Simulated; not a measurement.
# Molecular dynamics of F₂H₂Si

Input file:

```yaml
crystal:
  periodic: [false, false, false]
  atoms:
    - { symbol: Si, position_ang: [-0.306626, 0.044332, 0.303297] }
    - { symbol: H, position_ang: [0.962116, -0.048032, 1.376149] }
    - { symbol: F, position_ang: [1.631482, -0.005322, 0.438177] }
    - { symbol: H, position_ang: [-0.486429, 1.172914, -0.678786] }
    - { symbol: F, position_ang: [-0.618641, -1.269894, -0.602438] }
basis:
  gaussian: { orbitals: def2-SVP }
hamiltonian:
  xc: pbe0
  dispersion: d4
md:
  timestep: 0.5
  n_steps: 200
  ensemble: nve
  temperature: 300.0
  initial_velocities: maxwell_boltzmann
  seed: 10644
```

Command:

```bash
$ dft run input.yaml --threads 1 --pin off --max-ram 2048MiB --backend cpu --events-out ev --progress --plain --runs-dir out
```

It starts at the highest image of a converged band. Of that band: Neighbouring images differ by up to 1.6 eV, so the band resolves the path poorly. A vibrational analysis at the climbing image gives one clearly imaginary mode, 1200i cm⁻¹: a first-order saddle point.

Output, in part (step lines, the closing report, with atoms numbered from 0):

```
md step     0: t =     0.00 fs  T =   300.0 K  F+E_penalty+E_count = -13327.83721135 eV  E_kin = 0.116334 eV  conserved = -13327.72087735 eV  (24 SCF iters)
md step     1: t =     0.50 fs  T =   299.9 K  F+E_penalty+E_count = -13327.83717065 eV  E_kin = 0.116308 eV  conserved = -13327.72086251 eV  (28 SCF iters)
md step     2: t =     1.00 fs  T =   302.0 K  F+E_penalty+E_count = -13327.83795438 eV  E_kin = 0.117119 eV  conserved = -13327.72083505 eV  (28 SCF iters)
md step     3: t =     1.50 fs  T =   307.3 K  F+E_penalty+E_count = -13327.83997139 eV  E_kin = 0.119176 eV  conserved = -13327.72079526 eV  (27 SCF iters)
md step     4: t =     2.00 fs  T =   317.4 K  F+E_penalty+E_count = -13327.84382671 eV  E_kin = 0.123082 eV  conserved = -13327.72074471 eV  (27 SCF iters)
md step     5: t =     2.50 fs  T =   334.3 K  F+E_penalty+E_count = -13327.85030072 eV  E_kin = 0.129616 eV  conserved = -13327.72068512 eV  (27 SCF iters)
md step     6: t =     3.00 fs  T =   360.3 K  F+E_penalty+E_count = -13327.86032374 eV  E_kin = 0.139706 eV  conserved = -13327.72061811 eV  (28 SCF iters)
md step     7: t =     3.50 fs  T =   398.2 K  F+E_penalty+E_count = -13327.87495570 eV  E_kin = 0.154412 eV  conserved = -13327.72054416 eV  (27 SCF iters)
[... lines left out ...]
Total energy: -13330.17822064 eV, -489.8750140893 hartree
Atom 0 at    -0.123449     0.008691     0.338072 Å, force    -2.494217     1.922370     1.544524 eV/Å
Atom 1 at    -0.829649    -0.182318     1.778960 Å, force     1.262869    -0.220399    -1.530981 eV/Å
Atom 2 at     1.487518     0.033042     0.278672 Å, force    -0.333694    -0.125987     0.028544 eV/Å
Atom 3 at    -0.715462     1.769003     0.139523 Å, force     1.071915    -3.082772    -0.458258 eV/Å
Atom 4 at    -0.638246    -1.280072    -0.559129 Å, force     0.493127     1.506788     0.416172 eV/Å
Dipole moment:    -0.102019     0.117926     0.100001 e Å
```

The steps, from the saved trajectory:

```tsv
time (fs)	T (K)	potential energy less start (eV)	conserved less start (meV/atom)
0.0	300	0.000	0.00
3.0	360	-0.023	0.05
6.0	888	-0.227	0.17
9.0	2769	-0.956	0.20
12.0	6176	-2.281	-0.50
15.0	7845	-2.929	-0.74
18.0	6668	-2.471	-0.37
21.0	4672	-1.697	-0.21
24.0	3247	-1.143	0.00
27.0	3563	-1.269	-0.70
30.0	2800	-0.966	0.63
33.0	5699	-2.102	-1.70
36.0	4619	-1.676	-0.21
39.0	3348	-1.182	-0.02
42.0	4212	-1.517	0.09
45.0	6880	-2.557	-1.13
48.0	5017	-1.828	0.30
51.0	4995	-1.826	-1.13
54.0	4043	-1.452	-0.15
57.0	3309	-1.167	-0.01
60.0	3896	-1.396	-0.28
63.0	3957	-1.422	-0.77
66.0	2713	-0.934	0.34
69.0	4688	-1.703	-0.28
72.0	7008	-2.604	-0.59
75.0	7609	-2.838	-0.69
78.0	5699	-2.097	-0.57
81.0	3337	-1.178	0.03
84.0	2801	-0.973	-0.56
87.0	985	-0.264	0.35
90.0	2664	-0.919	-0.54
93.0	4367	-1.580	-0.59
96.0	5122	-1.871	-0.29
99.0	6317	-2.336	-0.53
```

All steps were run. The conserved energy stayed within 1.8 meV per atom of its start (net change -0.41 meV per atom), so the integration is sound. The system heated up, since it started high on the potential surface and ran downhill. A run of 0.1 ps of so small a system gives no equilibrium averages. The orbitals stay closed-shell, which can raise the energy where a bond breaks towards radicals; this wasn't checked here.

The step under study would form H2–F3 and break Si1–H2, Si1–F3. These pairs go: H2–F3 1.15 → 2.77 Å, Si1–H2 1.66 → 1.62 Å, Si1–F3 1.94 → 1.61 Å. In the last frame they stand as before the step (other bonds may differ from the relaxed reactants and products). Also parted: Si1–H4 1.51 → 1.87 Å. It ends as F2HSi + H. Pairs count as bonded within 1.25 times the sum of covalent radii (0.12 Å more for H–H).

Last frame:

```xyz
5
Properties=species:S:1:pos:R:3
Si -0.123 0.009 0.338
H -0.830 -0.182 1.779
F 1.488 0.033 0.279
H -0.716 1.769 0.140
F -0.638 -1.280 -0.559
```

Time of the run: 3.3 min on 1 thread of Arm Neoverse V2, with other jobs on the host, peak memory 0.098 GiB.
